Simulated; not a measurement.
# FH: rigid scan of one bond length

How does the energy of FH change as one bond is stretched? A script is to give a rigid scan of one bond length; the system is FH. SMILES: F.

Program: the Python package of the program. Level of theory: PBE0/def2-SVP. These are calculated values, not measurements.

## (1) The structure

Bond lengths: F1–H2 0.933 Å.

No structure file is read: the coordinates are typed or built in the script.

## (2) The code

Input file fh_scan.py:

```python
import dft as az
from ase import Atoms
from ase.data import atomic_masses, atomic_numbers
import numpy as np

atoms = Atoms(["F", "H"], positions=[
    (-0.39537, 0.14653, -0.19903),
    (0.39537, -0.14653, 0.19903),
])
molecule = az.Crystal.molecule_from_ase(atoms)

symbols = [site.symbol for site in molecule.cartesian_sites]
start = np.array([site.position_ang for site in molecule.cartesian_sites])
axis = (start[1] - start[0]) / np.linalg.norm(start[1] - start[0])
moving = [1]
lengths, energies = [0.821, 0.858, 0.895, 0.933, 0.97, 1.007, 1.044, 1.1], []
for length in lengths:
    xyz = start.copy()
    xyz[moving] += (length - np.linalg.norm(start[1] - start[0])) * axis
    point = az.Crystal.molecule()
    for symbol, xyz in zip(symbols, xyz):
        point = point.atom(symbol, xyz.tolist())
    job = (
        point.calculation()
        .basis(gaussian="def2-SVP")
        .functional("pbe0")
    )
    report = job.run(threads=1).report
    energies.append(report["free_energy_ev"])
    print(f"r = {length:6.3f} A  E = {energies[-1]:.5f} eV  <S^2> = {abs(report['mean_field']['state']['spin_squared']):.3f}")

fit = np.polynomial.Polynomial.fit(lengths, np.array(energies) - min(energies), 4).convert()
roots = [r.real for r in fit.deriv().roots() if abs(r.imag) < 1e-9 and fit.deriv(2)(r.real) > 0]
r_e = min(roots, key=lambda r: abs(r - lengths[int(np.argmin(energies))]))
print(f"minimum of the fit at {r_e:.4f} A, force constant {fit.deriv(2)(r_e):.2f} eV/A^2")
m1, m2 = (atomic_masses[atomic_numbers[s]] for s in symbols)
mu = m1 * m2 / (m1 + m2)
print(f"harmonic wavenumber {521.4709 * np.sqrt(fit.deriv(2)(r_e) / mu):.0f} 1/cm, rotational constant {16.857629 / (mu * r_e ** 2):.4f} 1/cm")
```

## (3) Launch

On the command line:

```sh
$ python fh_scan.py
```

Output:

```text
r =  0.821 A  E = -2727.78205 eV  <S^2> = 0.000
r =  0.858 A  E = -2728.03116 eV  <S^2> = 0.000
r =  0.895 A  E = -2728.14850 eV  <S^2> = 0.000
r =  0.933 A  E = -2728.16430 eV  <S^2> = 0.000
r =  0.970 A  E = -2728.10217 eV  <S^2> = 0.000
r =  1.007 A  E = -2727.98233 eV  <S^2> = 0.000
r =  1.044 A  E = -2727.81917 eV  <S^2> = 0.000
r =  1.100 A  E = -2727.51420 eV  <S^2> = 0.000
minimum of the fit at 0.9201 A, force constant 61.53 eV/A^2
harmonic wavenumber 4181 1/cm, rotational constant 20.8008 1/cm
```

It took 1.3 s on 1 thread of Arm Neoverse V2, shared host; peak memory 0.14 GiB.

Lines on the test bed's own set-up are left out of the output.

## (4) What each run gave

The 8 runs, in the order started:

| run | distance (Å) | energy from run 4 (eV) | SCF cycles | CPU time (s) |
| --- | --- | --- | --- | --- |
| 1 | 0.82 | 0.3822 | 12 | 0.11 |
| 2 | 0.86 | 0.1331 | 12 | 0.1 |
| 3 | 0.90 | 0.0158 | 12 | 0.1 |
| 4 | 0.93 | 0.0000 | 12 | 0.1 |
| 5 | 0.97 | 0.0621 | 12 | 0.1 |
| 6 | 1.01 | 0.1820 | 13 | 0.1 |
| 7 | 1.04 | 0.3451 | 13 | 0.1 |
| 8 | 1.10 | 0.6501 | 13 | 0.1 |

## (5) What came out

| quantity | value |
| --- | --- |
| bond length at the fit's minimum | 0.9201 Å |
| runs compared | 8 |
| range of energy | 0.650 eV |
| lowest point, distance (Å) | 0.93 |

In words: The lowest point is at 0.933 Å. At the shortest distance (0.82 Å) the energy is 0.38 eV higher, at the longest (1.10 Å) 0.65 eV. The basis set is modest, and single-reference methods fail as a bond breaks. The orbitals are restricted, so S² is zero by construction.
